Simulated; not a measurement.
The input, for the program:

```yaml
crystal:
  periodic: [false, false, false]
  atoms:
    - {symbol: B, position_ang: [0.000000, -1.147784, 2.057616]}
    - {symbol: P, position_ang: [0.000000, 0.554167, 1.215154]}
    - {symbol: Ge, position_ang: [0.000000, -0.065473, -0.824378]}
basis:
  gaussian: {orbitals: cc-pVDZ}
total_charge: 1
magnetization: {spin_polarized: true, initial_magnetization: 1}
correlation: {method: ccsdt_q, electrons: outside_noble_gas}
```

```sh
$ dft run in.yaml --threads 1 --pin off --events-out ev --progress --plain --max-ram 2393MiB
```

Log:

```
1153 factors; integrals over basis functions are off by at most 1.7e-7 eV
mean field evaluation 1: about -66403.2949 eV, gradient 1.6e1 eV
mean field evaluation 2: about -66403.5332 eV, gradient 1.6e1 eV
mean field evaluation 4: about -66405.9587 eV, gradient 2.8e0 eV
mean field evaluation 8: about -66406.2485 eV, gradient 3.9e-1 eV
mean field evaluation 16: about -66406.2615 eV, gradient 2.0e-4 eV
mean field evaluation 32: about -66406.2592 eV, gradient 8.6e-2 eV
mean field evaluation 64: about -66406.2615 eV, gradient 6.9e-5 eV
mean field evaluation 96: about -66406.2585 eV, gradient 3.6e-1 eV
mean field evaluation 128: about -66406.1510 eV, gradient 1.0e0 eV
mean field evaluation 160: about -66404.7000 eV, gradient 2.8e-1 eV
...
mean field -66406.26151300 eV, -2440.3850988220 hartree, gradient 2.1e-6 eV, S^2 0.794988; 13 other end points of the search recorded, 0 dependent functions left out
determinant -66406.26151300 eV, -2440.3850988220 hartree, with singles and doubles -66413.01997081 eV, -2440.6334675657 hartree
determinant -66405.04052437 eV, -2440.3402283176 hartree, with singles and doubles -66411.48311605 eV, -2440.5769891948 hartree
determinant -66404.62919310 eV, -2440.3251121722 hartree, with singles and doubles -66410.48969438 eV, -2440.5404816218 hartree
determinant -66404.37954991 eV, -2440.3159379541 hartree, with singles and doubles -66410.29498953 eV, -2440.5333263505 hartree
determinant -66404.35788755 eV, -2440.3151418770 hartree, with singles and doubles -66411.07847644 eV, -2440.5621189634 hartree
20 core orbitals not correlated: weight in the atoms' cores, before any rotation towards them, 0.999 or more for the frozen orbitals, at most 0.000 for the correlated occupied ones
reference -66406.26151300 eV, -2440.3850988220 hartree; 6, 5 occupied and 33, 34 virtual orbitals, 1153 factors
second order -5.93119129 eV of doubles, -0.00000000 eV of singles
...
cycle  19  -7.28464040 eV  change    3.4e-5 eV  update   3.1e-5
cycle  20  -7.28461576 eV  change    2.5e-5 eV  update   2.1e-5
cycle  21  -7.28462273 eV  change   -7.0e-6 eV  update   1.4e-5
cycle  22  -7.28463147 eV  change   -8.7e-6 eV  update   1.0e-5
cycle  23  -7.28464216 eV  change   -1.1e-5 eV  update   7.2e-6
cycle  24  -7.28464855 eV  change   -6.4e-6 eV  update   5.3e-6
cycle  25  -7.28464881 eV  change   -2.7e-7 eV  update   3.5e-6
cycle  26  -7.28464702 eV  change    1.8e-6 eV  update   2.6e-6
cycle  27  -7.28464785 eV  change   -8.3e-7 eV  update   1.7e-6
cycle  28  -7.28464775 eV  change    9.8e-8 eV  update   1.2e-6
perturbative correction -0.05723641 eV, -0.0021033993 hartree
Total energy: -66413.60339716 eV, -2440.6549080886 hartree
```

Ran on 1 thread of AMD EPYC, shared host: 2.3 min wall, 0.42 GiB peak host memory.
